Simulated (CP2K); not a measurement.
# CH5NSi (SMILES C[Si]N): BLYP-D3(BJ)/DZVP-MOLOPT-SR-GTH (core potential)

Aim: the vertical ionisation energy of CH5NSi at BLYP-D3(BJ)/DZVP-MOLOPT-SR-GTH (core potential), from 2 runs. 

The results are computed with CP2K 2026.2.

2 further runs of the same task are left out: 2 set aside as unsound or not needed. Runs told in other sessions of the task aren't counted.

## 1. The system as given

CH5NSi has 8 atoms, charge 0, and is taken as a singlet. SMILES: `C[Si]N`. The shape is that of a PBE0-D4/def2-TZVP optimisation. This is one conformer, not always the lowest.

Bond lengths: C1–Si2 1.904 Å, Si2–N3 1.709 Å, C1–H4 1.094 Å, C1–H5 1.094 Å, C1–H6 1.098 Å, N3–H7 1.008 Å, N3–H8 1.010 Å. Angles: C1–Si2–N3 98.7°, Si2–C1–H4 115.0°, Si2–C1–H5 110.7°, Si2–C1–H6 107.9°, Si2–N3–H7 121.7°, Si2–N3–H8 126.1°, H4–C1–H5 108.8°, H4–C1–H6 108.0°, H5–C1–H6 106.1°, H7–N3–H8 112.1°.

## 2. A single-point energy at BLYP-D3(BJ)/DZVP-MOLOPT-SR-GTH (core potential)

Contents of job.inp:

```
&GLOBAL
 PROJECT job
 RUN_TYPE ENERGY
 PRINT_LEVEL MEDIUM
&END
&FORCE_EVAL
 METHOD QS
 &DFT
  BASIS_SET_FILE_NAME BASIS_MOLOPT
  POTENTIAL_FILE_NAME GTH_POTENTIALS
  &QS
   METHOD GPW
   EPS_DEFAULT 1.0E-10
  &END
  &MGRID
   CUTOFF 400
   REL_CUTOFF 50
   NGRIDS 4
  &END
  &POISSON
   PERIODIC NONE
   POISSON_SOLVER MULTIPOLE
  &END
  &SCF
   SCF_GUESS ATOMIC
   EPS_SCF 1.0E-06
   MAX_SCF 100
   ADDED_MOS 10
   &DIAGONALIZATION
    ALGORITHM STANDARD
   &END
   &MIXING
    METHOD BROYDEN_MIXING
    ALPHA 0.3
    NBUFFER 8
   &END
  &END
  &XC
   &XC_FUNCTIONAL BLYP
   &END
   &VDW_POTENTIAL
    POTENTIAL_TYPE PAIR_POTENTIAL
    &PAIR_POTENTIAL
     TYPE DFTD3(BJ)
     PARAMETER_FILE_NAME dftd3.dat
     REFERENCE_FUNCTIONAL BLYP
     R_CUTOFF 15
    &END
   &END
  &END
  &PRINT
   &MOMENTS
    PERIODIC F
    REFERENCE COM
    MAX_MOMENT 1
   &END
   &MO ON
    ENERGIES T
    OCCUPATION_NUMBERS T
    NDIGITS 6
    &EACH
     QS_SCF 0
    &END
    ADD_LAST NUMERIC
   &END
   &HIRSHFELD OFF
   &END
  &END
 &END
 &SUBSYS
  &CELL
   ABC 10.1 10.3 9.6
   PERIODIC NONE
  &END
  &COORD
   UNIT bohr
   C     -1.2472192     1.5584571    -1.0433178
   Si     1.8213180     1.2355029     0.8082359
   N      1.7616027    -1.9547327     1.3052338
   H     -1.9396149    -0.1923741    -1.8978519
   H     -1.0629709     2.9921923    -2.5210836
   H     -2.7049540     2.2582227     0.2568138
   H      3.1203158    -2.8381797     2.3056548
   H      0.4255663    -3.1666141     0.6808683
  &END
  &TOPOLOGY
   &CENTER_COORDINATES
   &END
  &END
  &KIND C
   BASIS_SET DZVP-MOLOPT-SR-GTH-q4
   POTENTIAL GTH-BLYP-q4
  &END
  &KIND Si
   BASIS_SET DZVP-MOLOPT-SR-GTH-q4
   POTENTIAL GTH-BLYP-q4
  &END
  &KIND N
   BASIS_SET DZVP-MOLOPT-SR-GTH-q5
   POTENTIAL GTH-BLYP-q5
  &END
  &KIND H
   BASIS_SET DZVP-MOLOPT-SR-GTH-q1
   POTENTIAL GTH-BLYP-q1
  &END
 &END
&END
```

Started as:

```console
$ OMP_NUM_THREADS=1 cp2k.psmp -i job.inp > job.out 2>&1
```

The program printed:

```text
CP2K| version string:                                       CP2K version 2026.2
[...]
 GLOBAL| Method name                                                        CP2K
[...]
 GLOBAL| Run type                                                         ENERGY
[...]
 DFT| Spin restricted Kohn-Sham (RKS) calculation                            RKS
 DFT| Multiplicity                                                             1
[...]
 DFT| Charge                                                                   0
[...]
 FUNCTIONAL| BECKE88:
 FUNCTIONAL| LYP:
[...]
 QS| Method:                                                                 GPW
[...]
 QS| Density cutoff [a.u.]:                                                200.0
[...]
 QS| Relative density cutoff [a.u.]:                                        25.0
[...]
                             - Atoms:                                          8
[...]
                             - Spherical basis functions:                     64
[...]
 Number of electrons:                                                         18
[...]
     1 NoMix/Diag. 0.30E+00    0.7     0.86078372       -21.7037663622 -2.17E+01
[...]
    18 Broy./Diag. 0.30E+00    0.9     0.00000069       -22.4490768089  5.76E-06
  *** SCF run converged in    18 steps ***
[...]
  Overlap energy of the core charge distribution:               0.00000099307876
  Self energy of the core charge distribution:                -55.59275566678745
  Core Hamiltonian energy:                                     16.38927604673700
  Hartree energy:                                              23.96602518810846
  Exchange-correlation energy:                                 -7.20018588973600
  Dispersion energy:                                           -0.01143748030508
  Total energy:                                               -22.44907680890433
[...]
                     Mulliken Population Analysis
 #  Atom  Element  Kind  Atomic population                           Net charge
       1     C        1          4.378492                             -0.378492
       2     Si       2          3.747182                              0.252818
       3     N        3          5.275188                             -0.275188
       4     H        4          0.940730                              0.059270
       5     H        4          0.935506                              0.064494
       6     H        4          0.932516                              0.067484
       7     H        4          0.897242                              0.102758
       8     H        4          0.893145                              0.106855
 # Total charge                             18.000000                 -0.000000
[...]
  Dipole moment [Debye]
    X= -0.5720685E+00 Y= -0.1661783E+01 Z= -0.4130088E-01  Total=      1.7579796
 ENERGY| Total FORCE_EVAL ( QS ) energy [hartree]            -22.449076808904326
[...]
```

It took 17 s on 1 thread of AMD EPYC 9R45 (Zen 5), shared host; peak memory 1.4 GiB.

## 3. The doublet cation, same level

Contents of molecule.inp:

```
&GLOBAL
   PROJECT molecule
   RUN_TYPE ENERGY
   PRINT_LEVEL MEDIUM
&END GLOBAL
&FORCE_EVAL
   METHOD QUICKSTEP
   &DFT
      BASIS_SET_FILE_NAME BASIS_MOLOPT
      POTENTIAL_FILE_NAME GTH_POTENTIALS
      CHARGE 1
      MULTIPLICITY 2
      UKS T
      &QS
         METHOD GPW
         EPS_DEFAULT 1.0E-10
      &END QS
      &MGRID
         CUTOFF 400
         REL_CUTOFF 50
         NGRIDS 4
      &END MGRID
      &POISSON
         PERIODIC NONE
         POISSON_SOLVER MULTIPOLE
      &END POISSON
      # self-consistent field
      &SCF
         SCF_GUESS ATOMIC
         EPS_SCF 1.0E-05
         MAX_SCF 40
         &OT ON
            MINIMIZER DIIS
            PRECONDITIONER FULL_ALL
         &END OT
         &OUTER_SCF
            EPS_SCF 1.0E-05
            MAX_SCF 2
         &END OUTER_SCF
      &END SCF
      &XC
         &XC_FUNCTIONAL BLYP
         &END XC_FUNCTIONAL
         &VDW_POTENTIAL
            POTENTIAL_TYPE PAIR_POTENTIAL
            &PAIR_POTENTIAL
               TYPE DFTD3(BJ)
               PARAMETER_FILE_NAME dftd3.dat
               REFERENCE_FUNCTIONAL BLYP
               R_CUTOFF 15
            &END PAIR_POTENTIAL
         &END VDW_POTENTIAL
      &END XC
      &PRINT
         &MOMENTS
            PERIODIC F
            REFERENCE COM
            MAX_MOMENT 1
         &END MOMENTS
         &MO_CUBES
            NLUMO 2
            NHOMO -1
            WRITE_CUBE F
         &END MO_CUBES
         &HIRSHFELD OFF
         &END HIRSHFELD
      &END PRINT
   &END DFT
   &SUBSYS
      &CELL
         ABC [angstrom] 10.1 10.3 9.6
         PERIODIC NONE
      &END CELL
      &COORD
         C      4.280100     6.020850     4.304900
         Si     5.903900     5.849950     5.284700
         N      5.872300     4.161750     5.547700
         H      3.913700     5.094350     3.852700
         H      4.377600     6.779550     3.522900
         H      3.508700     6.391150     4.992900
         H      6.591300     3.694250     6.077100
         H      5.165300     3.520450     5.217300
      &END COORD
      &KIND C
         BASIS_SET DZVP-MOLOPT-SR-GTH-q4
         POTENTIAL GTH-BLYP-q4
      &END KIND
      &KIND Si
         BASIS_SET DZVP-MOLOPT-SR-GTH-q4
         POTENTIAL GTH-BLYP-q4
      &END KIND
      &KIND N
         BASIS_SET DZVP-MOLOPT-SR-GTH-q5
         POTENTIAL GTH-BLYP-q5
      &END KIND
      &KIND H
         BASIS_SET DZVP-MOLOPT-SR-GTH-q1
         POTENTIAL GTH-BLYP-q1
      &END KIND
   &END SUBSYS
&END FORCE_EVAL
```

Started as:

```console
$ OMP_NUM_THREADS=1 cp2k.psmp -i molecule.inp -o molecule.out
```

The program printed:

```text
CP2K| version string:                                       CP2K version 2026.2
[...]
 GLOBAL| Method name                                                        CP2K
[...]
 GLOBAL| Run type                                                         ENERGY
[...]
 DFT| Spin unrestricted (spin-polarized) Kohn-Sham calculation               UKS
 DFT| Multiplicity                                                             2
[...]
 DFT| Charge                                                                   1
[...]
 FUNCTIONAL| BECKE88:
 FUNCTIONAL| LYP:
[...]
 QS| Method:                                                                 GPW
[...]
 QS| Density cutoff [a.u.]:                                                200.0
[...]
 QS| Relative density cutoff [a.u.]:                                        25.0
[...]
                             - Atoms:                                          8
[...]
                             - Spherical basis functions:                     64
[...]
 Number of electrons:                                                          9
[...]
     1 OT DIIS     0.15E+00    1.4     0.12816548       -20.5830101055 -2.06E+01
[...]
    25 OT DIIS     0.15E+00    1.4     0.00000941       -22.1606648928 -2.33E-08
  *** SCF run converged in    25 steps ***
[...]
  Overlap energy of the core charge distribution:               0.00000099307866
  Self energy of the core charge distribution:                -55.59275566678745
  Core Hamiltonian energy:                                     16.01532908725967
  Hartree energy:                                              24.33458032538804
  Exchange-correlation energy:                                 -6.90638215150670
  Dispersion energy:                                           -0.01143748024030
  Total energy:                                               -22.16066489280809
[...]
                     Mulliken Population Analysis
 #  Atom  Element  Kind  Atomic population (alpha,beta) Net charge  Spin moment
       1     C        1         2.235566     2.011270    -0.246836     0.224296
       2     Si       2         2.017252     1.257743     0.725005     0.759509
       3     N        3         2.537856     2.551083    -0.088939    -0.013228
       4     H        4         0.457356     0.438661     0.103984     0.018695
       5     H        4         0.444279     0.450710     0.105012    -0.006431
       6     H        4         0.443950     0.445761     0.110289    -0.001811
       7     H        4         0.428888     0.429046     0.142065    -0.000158
       8     H        4         0.434854     0.415726     0.149420     0.019128
 # Total charge and spin        9.000000     8.000000     1.000000     1.000000
[...]
  Dipole moment [Debye]
    X=  0.3427559E+00 Y= -0.8638805E-02 Z=  0.2781537E+00  Total=      0.4415039
[...]
 HOMO - LUMO gap [eV] :    1.927019
 ENERGY| Total FORCE_EVAL ( QS ) energy [hartree]            -22.160664892808089
[...]
```

Run time: 37 s. Hardware: 1 thread of AMD EPYC 9R45 (Zen 5), shared host; peak memory 1.1 GiB.

## 4. Results

Level: BLYP-D3(BJ)/DZVP-MOLOPT-SR-GTH (core potential).

```
                                          quantity          value
                      singlet CH5NSi: total energy   -22.44908 Eh
                     singlet CH5NSi: dipole moment         1.76 D
                       singlet CH5NSi: HOMO energy       -4.49 eV
                       singlet CH5NSi: LUMO energy       -1.47 eV
                     singlet CH5NSi: HOMO–LUMO gap        3.03 eV
                 singlet CH5NSi: dispersion energy  -30.03 kJ/mol
                      doublet cation: total energy   -22.16066 Eh
doublet cation: HOMO energy (highest over α and β)      -12.80 eV
 doublet cation: LUMO energy (lowest over α and β)      -10.99 eV
                 doublet cation: dispersion energy  -30.03 kJ/mol
                              doublet cation: ⟨S²⟩          0.756
vertical ionisation energy (to the doublet cation)       7.848 eV
```

What this shows: The vertical ionisation energy comes to 7.85 eV (757 kJ/mol). The negative HOMO energy of the first species, 4.49 eV, lies 3.35 eV below that difference.
